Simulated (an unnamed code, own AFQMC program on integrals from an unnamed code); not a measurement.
Where AFQMC and coupled cluster stand for C2H8AlClN, doublet

```
atom    x (Å)    y (Å)    z (Å)
   C  -1.3003  -0.0082  -1.2214
   N  -0.1307   0.8410  -0.9448
  Al   0.7030   0.6245   0.9534
   C   0.9598  -1.3305   1.1154
  Cl  -1.0532   1.4028   1.9868
   H  -2.0382   0.1559  -0.4245
   H  -1.7561   0.2136  -2.1986
   H  -0.9940  -1.0622  -1.1967
   H  -0.3966   1.8273  -0.9976
   H   0.5922   0.7073  -1.6553
   H   0.0001  -1.8768   1.1177
   H   1.4689  -1.5704   2.0633
   H   1.5898  -1.7392   0.3062
```

Basis def2-SVP. Noble-gas cores (and the filled d shells of Ga–Kr and In–Xe) are frozen. Integrals, coupled cluster, full CI and functionals: unnamed code; the random walks run on the same integrals in our own AFQMC program. The CISD trial takes its coefficients from CCSD amplitudes. Released means that phaseless walkers are propagated on without the constraint, phases kept. ± is one standard error of the sampling.

Determinant: UHF, the one that the program's search chose, which needn't be the lowest solution. The geometry is a PBE0/def2-SVP stationary point of this or a neighbouring charge and spin state.

No full CI on the walks' own integrals is used here. The released AFQMC energy serves as the reference, which it does only where one determinant dominates, the energy is flat over the last release times and near the phaseless one (40 meV or 2 meV an electron, half that with transition metals). On small molecules, where full CI could be run and the noise was under 10 meV, such values lay within 10 meV of it in 19 cases of 20, a flattering rate, since the rule was set on those same cases; what remains of the bias isn't in the error bar.

Cautions: the released value is read at 0.90 1/Eh with a noise of 21 meV, more than in the cases checked (meV from the phaseless value at times in 1/Eh: -5 ± 15 at 0.21, -4 ± 12 at 0.42, -2 ± 17 at 0.63, -17 ± 21 at 0.90).

The T1 diagnostic is 0.0095 and the weight of the determinant in the CISD state is 0.781. The ⟨S²⟩ of the determinant is 0.752 and the size of the correlated space is 31 electrons in 105 orbitals.

```json
{"level": "MP2", "correlation energy (eV)": "-17.8338"}
{"level": "CCSD", "correlation energy (eV)": "-19.5260"}
{"level": "CCSD(T)", "correlation energy (eV)": "-20.0172"}
```

(1) Estimate where AFQMC with the constraint released lies against CCSD(T) on the same integrals.

(1) 1.75 ± 0.50 kcal/mol below CCSD(T).

Reference: AFQMC with the constraint released, correlation energy -20.093 ± 0.021 eV.

```json
{"level": "CCSD(T)", "E − E(reference) (kcal/mol)": "1.75 ± 0.50", "share of correlation (%)": "99.62"}
{"level": "ph-AFQMC/CISD", "E − E(reference) (kcal/mol)": "0.39 ± 0.55", "share of correlation (%)": "99.91"}
```

Released energies are given only where the last usable release times agree within the noise; a slower fall can still hide under it.

Wall-clock times with 13 atoms in the input: CCSD(T)/def2-SVP in the unnamed code, 13 s on one NVIDIA H100 GPU, with one thread of AMD EPYC 7R13 (Zen 3). The hosts and some GPUs were shared with other jobs. The unnamed code was a development build.
